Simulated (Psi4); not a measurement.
**M06-2X/def2-TZVPP run of SiH3F (SiFH3)**

What is the energy change on altering one bond length of SiH3F (SiFH3) at M06-2X/def2-TZVPP? 

The calculation is run with Psi4 1.11.

1 further run of the same task is left out (set aside as unsound or not needed).

### Step 1. Starting point

The species is SiH3F (5 atoms), meant as a singlet with charge 0. As SMILES, `[H][Si]([H])([H])F`. The shape is that of a GFN2-xTB optimisation.

Bond lengths: Si1–F2 1.606 Å, Si1–H3 1.454 Å, Si1–H4 1.454 Å, Si1–H5 1.454 Å. Angles: F2–Si1–H3 105.1°, F2–Si1–H4 105.2°, F2–Si1–H5 105.1°, H3–Si1–H4 113.4°, H3–Si1–H5 113.5°, H4–Si1–H5 113.4°.

### Step 2. Energy and gradient at M06-2X/def2-TZVPP

The input, job.json:

```json
{
  "schema_name": "qcschema_input",
  "schema_version": 1,
  "molecule": {
    "schema_name": "qcschema_molecule",
    "schema_version": 2,
    "symbols": ["Si", "F", "H", "H", "H"],
    "geometry": [-0.00132281, 0.00228657, -0.17685947, 0.02052243, -0.03616936, 2.85722811, 2.6461268, 0.02084368, -0.91126373, -1.34034495, 2.30342497, -0.85676403, -1.32498147, -2.29038586, -0.91234088],
    "molecular_charge": 0,
    "molecular_multiplicity": 1,
    "fix_symmetry": "c1"
  },
  "driver": "gradient",
  "model": {
    "method": "m06-2x",
    "basis": "def2-TZVPP"
  },
  "keywords": {
    "puream": true,
    "e_convergence": 1e-09,
    "d_convergence": 1e-08,
    "scf_type": "pk",
    "dft_radial_points": 99,
    "dft_spherical_points": 590,
    "scf_properties": ["LOWDIN_CHARGES", "WIBERG_LOWDIN_INDICES", "MAYER_INDICES"]
  }
}
```

Launch:

```bash
psi4 --qcschema job.json -n 1 --memory 1600MB
```

stdout:

```text
[...]
  Running in c1 symmetry.
[...]
  Nuclear repulsion =   63.339568948557861
[...]
  Multiplicity = 1
[...]
  Nalpha       = 13
  Nbeta        = 13
[...]
    Number of basis functions: 115
[...]
   @RKS iter   1:  -391.13932899359673   -4.52288e-01   3.32763e-03 DIIS/ADIIS
[...]
   @RKS iter   9:  -391.18168067341298   -1.88720e-11   7.68009e-09 DIIS
[...]
    Orbital Energies [Eh]
    ---------------------
    Doubly Occupied:
       1A    -67.037884     2A    -25.224459     3A     -5.576363
       4A     -3.888362     5A     -3.886068     6A     -3.886066
       7A     -1.320911     8A     -0.649952     9A     -0.537443
      10A     -0.537423    11A     -0.529347    12A     -0.412694
      13A     -0.412684
[...]
  @RKS Final Energy:  -391.18168067341298
   => Energetics <=
    Nuclear Repulsion Energy =             63.3395689485578615
    One-Electron Energy =                -668.6096625425589082
    Two-Electron Energy =                 229.5675630805191929
    DFT Exchange-Correlation Energy =     -15.4791501599310948
    Empirical Dispersion Energy =           0.0000000000000000
    VV10 Nonlocal Energy =                  0.0000000000000000
    Total Energy =                       -391.1816806734129841
[...]
 Multipole Moments:
 ------------------------------------------------------------------------------------
     Multipole            Electronic (a.u.)      Nuclear  (a.u.)        Total (a.u.)
 ------------------------------------------------------------------------------------
 L = 1.  Multiply by 2.5417464519 to convert [e a0] to [Debye]
 Dipole X            :          0.0216292           -0.0264596           -0.0048304
 Dipole Y            :         -0.0382468            0.0466792            0.0084323
 Dipole Z            :          3.0388423           -3.6913191           -0.6524767
 Magnitude           :                                                    0.6525491
[...]
  -Total Gradient:
     Atom            X                  Y                   Z
    ------   -----------------  -----------------  -----------------
       1       -0.000134483306     0.000261503930    -0.021226610112
       2        0.000035182234    -0.000047668579     0.000476076378
       3       -0.004939752520    -0.000091936315     0.006963892065
       4        0.002530684268    -0.004357398066     0.006778349566
       5        0.002513335764     0.004226459599     0.006949882463
[...]
```

The result, in JSON:

```text
{
 "driver": "gradient",
 "model": {
  "method": "m06-2x",
  "basis": "def2-TZVPP"
 },
 "success": true,
 "return_result": [-0.0001344833057873604, 0.00026150392955694136, -0.021226610112261526, 3.5182234428133945e-05, -4.7668578721969494e-05, 0.00047607637771591993, -0.004939752520228047, -9.193631487883924e-05, 0.006963892065386853, 0.0025306842676980773, -0.00435739806623614, 0.006778349566433093, 0.002513335763911953, 0.004226459598588729, 0.006949882463277305],
 "properties": {
  "calcinfo_nbasis": 115,
  "calcinfo_nmo": 115,
  "calcinfo_nalpha": 13,
  "calcinfo_nbeta": 13,
  "calcinfo_natom": 5,
  "nuclear_repulsion_energy": 63.33956894855786,
  "return_energy": -391.181680673413,
  "return_gradient": [-0.0001344833057873604, 0.00026150392955694136, -0.021226610112261526, 3.5182234428133945e-05, -4.7668578721969494e-05, 0.00047607637771591993, -0.004939752520228047, -9.193631487883924e-05, 0.006963892065386853, 0.0025306842676980773, -0.00435739806623614, 0.006778349566433093, 0.002513335763911953, 0.004226459598588729, 0.006949882463277305],
  "scf_one_electron_energy": -668.6096625425589,
  "scf_two_electron_energy": 229.5675630805192,
  "scf_xc_energy": -15.479150159931095,
  "scf_dipole_moment": [-0.0048304474336558975, 0.008432310908604607, -0.6524767418726682],
  "scf_total_energy": -391.181680673413,
  "scf_total_gradient": [-0.0001344833057873604, 0.00026150392955694136, -0.021226610112261526, 3.5182234428133945e-05, -4.7668578721969494e-05, 0.00047607637771591993, -0.004939752520228047, -9.193631487883924e-05, 0.006963892065386853, 0.0025306842676980773, -0.00435739806623614, 0.006778349566433093, 0.002513335763911953, 0.004226459598588729, 0.006949882463277305],
  "scf_iterations": 9
 }
}
```

Run time: 32 s. Hardware: 1 thread of Intel Xeon Platinum 8488C (Sapphire Rapids), shared host; peak memory 0.67 GiB.

### Step 3. The distorted shape, same level

The input, job.dat:

```
memory 1600 MB

molecule {
  0 1
  Si    -1.681868    -0.010574     0.372767
  F     -1.670308    -0.030924     1.978337
  H      1.400270     0.011030    -0.482220
  H     -2.390448     1.207136     0.012977
  H     -2.382318    -1.223804    -0.016433
  symmetry c1
}

set {
  basis                def2-TZVPP
  puream               true
  e_convergence        1e-09
  d_convergence        1e-08
  scf_type             pk
  dft_radial_points    99
  dft_spherical_points 590
}

gradient("m06-2x")
```

Launch:

```bash
psi4 job.dat job.out -n 1
```

job.out:

```text
[...]
  Running in c1 symmetry.
[...]
  Nuclear repulsion =   59.639983770048495
[...]
  Multiplicity = 1
[...]
  Nalpha       = 13
  Nbeta        = 13
[...]
    Number of basis functions: 115
[...]
   @RKS iter   1:  -390.92639910378188   -4.67355e-01   3.57641e-03 ADIIS/DIIS
[...]
   @RKS iter  11:  -391.00557834459460   -1.76215e-12   1.91408e-09 DIIS
[...]
    Orbital Energies [Eh]
    ---------------------
    Doubly Occupied:
       1A    -67.105203     2A    -25.261084     3A     -5.637799
       4A     -3.949217     5A     -3.948181     6A     -3.946259
       7A     -1.353857     8A     -0.670019     9A     -0.569248
      10A     -0.565038    11A     -0.543297    12A     -0.444280
      13A     -0.276606
[...]
  @RKS Final Energy:  -391.00557834459460
   => Energetics <=
    Nuclear Repulsion Energy =             59.6399837700484952
    One-Electron Energy =                -660.1887975773527160
    Two-Electron Energy =                 224.9323490604708127
    DFT Exchange-Correlation Energy =     -15.3891135977612166
    Empirical Dispersion Energy =           0.0000000000000000
    VV10 Nonlocal Energy =                  0.0000000000000000
    Total Energy =                       -391.0055783445945963
[...]
 Multipole Moments:
 ------------------------------------------------------------------------------------
     Multipole            Electronic (a.u.)      Nuclear  (a.u.)        Total (a.u.)
 ------------------------------------------------------------------------------------
 L = 1.  Multiply by 2.5417464519 to convert [e a0] to [Debye]
 Dipole X            :         -2.4649410            1.4855081           -0.9794329
 Dipole Y            :         -0.0562056            0.0572772            0.0010715
 Dipole Z            :          3.7782886           -4.1107398           -0.3324512
 Magnitude           :                                                    1.0343180
[...]
  -Total Gradient:
     Atom            X                  Y                   Z
    ------   -----------------  -----------------  -----------------
       1       -0.025843574197     0.000138421090    -0.017726977743
       2       -0.005241689515    -0.000212981009     0.012129366472
       3        0.036420579373     0.000242099938    -0.008939486176
       4       -0.002652234224    -0.006932707703     0.007106143344
       5       -0.002680567496     0.006766265285     0.007336635734
[...]
```

Run time: 32 s. Hardware: 1 thread of Intel Xeon Platinum 8488C (Sapphire Rapids), shared host; peak memory 0.68 GiB.

### Step 4. Summary of results

At M06-2X/def2-TZVPP:

| quantity | value |
| --- | --- |
| first shape: total energy | -391.18168 Eh |
| first shape: dipole moment | 1.66 D |
| first shape: HOMO energy | -11.23 eV |
| first shape: LUMO energy | 0.58 eV |
| first shape: HOMO–LUMO gap | 11.81 eV |
| first shape: largest force on an atom | 1.092 eV/Å |
| distorted shape: total energy | -391.00558 Eh |
| distorted shape: dipole moment | 2.63 D |
| distorted shape: HOMO energy | -7.53 eV |
| distorted shape: LUMO energy | -3.10 eV |
| distorted shape: HOMO–LUMO gap | 4.43 eV |
| distorted shape: largest force on an atom | 1.928 eV/Å |
| energy change with the Si1–H3 bond stretched from 1.454 to 3.199 Å | 4.792 eV |

**Reading.** With the Si1–H3 bond stretched from 1.454 to 3.199 Å the energy rises by 4.79 eV (462 kJ/mol). The first shape isn't relaxed at this level, so the change isn't measured from a minimum. A restricted reference can't describe the breaking bond well at this length. The largest force (first shape) is 1.09 eV/Å: the shape isn't a stationary point for this species at this level.
